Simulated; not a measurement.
Run this with the program's Python interface and show what comes out.

Script `run_composite.py`:
```python
# -*- coding: utf-8 -*-
"""Relax H5NSi cheaply, then refine its energy."""

from dataclasses import dataclass

import dft as az
import numpy as np


@dataclass(frozen=True)
class Options:
    basis_set: str = "def2-SVP"
    functional: str = "pbe0"
    dispersion: str = "d3bj"


cfg = Options()

GEOMETRY = """
N    -0.01910   -1.11530   -0.10740
Si    0.14450    0.60800   -0.15190
H    -1.09390   -1.27410   -0.07650
H     0.42060   -1.43050    0.72770
H    -0.53160    1.12370   -1.37130
H    -0.48660    1.13830    1.07950
H     1.62740    0.88190   -0.14580
"""

molecule = az.Crystal.molecule()
for line in GEOMETRY.strip().splitlines():
    symbol, *xyz = line.split()
    molecule = molecule.atom(symbol, [float(v) for v in xyz])

calculation = molecule.calculation()
calculation = calculation.basis(gaussian=cfg.basis_set)
calculation = calculation.functional(cfg.functional, dispersion=cfg.dispersion)
symbols = [site.symbol for site in molecule.cartesian_sites]
start = np.array([site.position_ang for site in molecule.cartesian_sites], dtype=float)
data = calculation.relax(force_tolerance=0.01).run(threads=1, backend="cpu").report
end = np.array(data["positions_ang"])
print("final positions (A) and the move of each atom")
for symbol, xyz, old in zip(symbols, end, start):
    print(f"{symbol:2s} {xyz[0]:10.5f} {xyz[1]:10.5f} {xyz[2]:10.5f}   {np.linalg.norm(xyz - old):7.4f}")

minimum = az.Crystal.molecule()
for symbol, place in zip(symbols, end):
    minimum = minimum.atom(symbol, place.tolist())
at_minimum = minimum.calculation()
# MP2 extrapolated to the basis limit, plus the small-basis difference CCSD(T) - MP2
level = lambda method, basis: at_minimum.basis(gaussian=basis).correlation(method).run(threads=1, backend="cpu").report
small, large, cluster = level("mp2", "cc-pVDZ"), level("mp2", "cc-pVTZ"), level("ccsd_t", "cc-pVDZ")
corr = lambda each: (each["free_energy_ev"] - each["reference_energy_ev"]) / 27.211386246
mp2_limit = (27 * corr(large) - 8 * corr(small)) / 19
pieces = {"HF / cc-pVTZ": large["reference_energy_ev"] / 27.211386246, "MP2 correlation, DZ-TZ limit": mp2_limit, "CCSD(T) - MP2 / cc-pVDZ": corr(cluster) - corr(small)}
for name, value in pieces.items():
    print(f"{name:32s} {value:14.6f} Ha")
print(f"{'sum':32s} {sum(pieces.values()):14.6f} Ha")
print("T1 diagnostic", round(cluster["correlation"]["coupled_cluster"]["t1_diagnostic"], 4))
```

```console
$ python run_composite.py
final positions (A) and the move of each atom
N    -0.09316   -1.08441   -0.03094    0.1108
Si    0.12870    0.63249   -0.09591    0.0631
H    -1.02515   -1.46524   -0.15381    0.2173
H     0.41655   -1.62092    0.66261    0.2013
H    -0.52976    1.13674   -1.33880    0.0351
H    -0.43251    1.42538    1.05193    0.2934
H     1.59662    0.90796   -0.14079    0.0406
HF / cc-pVTZ                        -346.348000 Ha
MP2 correlation, DZ-TZ limit          -0.382236 Ha
CCSD(T) - MP2 / cc-pVDZ               -0.041883 Ha
sum                                 -346.772119 Ha
T1 diagnostic 0.0098
```

What to keep in mind:
- The settings weren't tested for convergence.
- The sum leaves out core correlation, relativity, the Hartree-Fock basis error and zero-point energy; a DZ-TZ extrapolation is rough.
- Inner cores stay frozen, so this is valence correlation.
- For Al to Cl the sets with a tight d function, cc-pV(X+d)Z, are usual.
- An extrapolation from small basis sets is rough.
- It ran for 11 s on 1 thread of Arm Neoverse V1, on a shared host, peak memory 0.26 GiB.
